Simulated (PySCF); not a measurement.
Molecule: `C[C+](C)CF`, [C4H8F]+.

Bonds (- single, = double, # triple, : aromatic): C1-C2 1.454 Å, C2-C3 1.446 Å, C2-C4 1.463 Å, C4-F5 1.340 Å. C1 carries H6, H7, H8; C3 carries H9, H10, H11; C4 carries H12, H13. Formal charges: C2 +1.

Total charge +1.

Geometry PBE0-D3(BJ)/def2-SVP throughout; GIAO in PySCF 2.14, gas phase, one conformer, non-relativistic; equivalent atoms averaged; functional PBE0.

Question: How do the absolute shieldings σ depend on the basis set? (ppm; last column core-seconds on 1 thread of an Arm Neoverse V2, shared host)

Answer: 
```
  basis set  functions      C2     C4  C1/C3     F5  H12/H13  H6/H7/H8/H9/H10/H11  core-s
   pcSseg-0         61  -160.6   85.7  141.6  377.1    25.91                28.22     3.1
    cc-pVDZ        110  -130.7  103.2  154.4  379.7    24.93                27.25     6.5
aug-cc-pVDZ        187  -129.8  102.0  152.8  382.4    24.83                27.25      14
   IGLO-III        255  -164.5   83.1  138.3  375.5    24.85                27.29      20
    cc-pVTZ        262  -149.8   88.2  142.8  375.6    24.83                27.22      22
```

Question: Which nucleus moves most, in ppm?

Answer: C2 (carbocation centre): from -164.5 ppm with IGLO-III to -129.8 ppm with aug-cc-pVDZ. The smallest spread is 1.00 ppm, at H6/H7/H8/H9/H10/H11. Proton shifts span only some 12 ppm, so a few tenths of a ppm matter as much there as several ppm in carbon.

Question: Taking the largest basis, cc-pVTZ (262 functions), as the yardstick, rank the others by their worst heavy-atom deviation.

Answer: pcSseg-0 10.8 ppm (61 functions), IGLO-III 14.6 ppm (255 functions), cc-pVDZ 19.2 ppm (110 functions), aug-cc-pVDZ 20.0 ppm (187 functions).

A small basis that lands close on one nucleus may do so by chance; judge by the trend and by all nuclei.
